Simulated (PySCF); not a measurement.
**Electronic absorption of C4H9Cl**

Species: C4H9Cl.
SMILES: `CC[C@H](C)Cl`

The calculation used PySCF 2.14.0, density-fitted response routines, TDDFT B3LYP/def2-SVPD, vertical, gas phase, core orbitals frozen in the response. Geometry: PBE0-D3(BJ)/def2-SVP, one conformer, isolated molecule. Torsions of this conformer, `[CH3:1][CH2:2][C@H:3]([CH3:4])[Cl:5]`: C1–C2–C3–C4 -176°.

Problem. Predict the UV-vis stick spectrum at this level.

Solution. 

```csv
state,E (eV),E (hartree),f,"main configurations (H = HOMO, L = LUMO)"
S1,7.16,0.2632,0.0022,H→L (95%)
S2,7.20,0.2646,0.0024,H-1→L (95%)
S3,7.64,0.2808,0.027,H→L+1 (94%)
S4,7.67,0.2817,0.033,H-1→L+1 (94%)
S5,8.26,0.3037,0.011,H→L+2 (91%)
S6,8.31,0.3053,0.0085,"H-1→L+2 (70%), H-1→L+3 (18%)"
S7,8.35,0.3069,0.015,"H→L+3 (78%), H-1→L+3 (15%)"
S8,8.39,0.3084,0.0092,"H-1→L+3 (63%), H-1→L+2 (22%), H→L+3 (9%)"
S9,8.71,0.3201,0.041,H→L+4 (91%)
S10,8.73,0.3208,0.034,H-1→L+4 (90%)
```

Triplets, Tamm–Dancoff:

| state | E (eV) | λ (nm) | main configurations (H = HOMO, L = LUMO) |
| --- | --- | --- | --- |
| T1 | 6.52 | 190.1 | H→L (93%) |
| T2 | 6.57 | 188.8 | H-1→L (93%) |
| T3 | 7.52 | 165.0 | H→L+1 (89%) |
| T4 | 7.58 | 163.6 | H-1→L+1 (91%) |

The lowest singlet lies at 7.16 eV (173 nm, vacuum ultraviolet) and is very weak; its leading configuration is HOMO→LUMO (95%). The strongest level in the table is S9 at 8.71 eV (142 nm, f = 0.041). Löwdin shares by element: HOMO chlorine 76%, carbon 11% or more, hydrogen 5% or more; LUMO (one of a set within 0.03 eV) chlorine 56%, carbon 24% or more (atoms not listed hold the other 20%). The oscillator strengths of these states sum to 0.182; summed over the whole spectrum of an exact calculation they would give the number of electrons, 50 (Thomas–Reiche–Kuhn). Orbital energies (eV): HOMO-3 -9.67, HOMO-2 -9.44, HOMO-1 -8.10, HOMO -8.06, LUMO 0.39, LUMO+1 0.41, LUMO+2 0.97. The listed states span 1.57 eV, and the widest gap between neighbours is 0.60 eV (S4 to S5). All these states lie below the vertical ionisation energy of 10.59 eV (ΔSCF). Singlets were solved by full linear response, triplets in the Tamm–Dancoff approximation.

Cost: the TDDFT B3LYP/def2-SVPD run behind this (14 atoms in its input) took 98 s of wall time on one thread (processor not recorded).
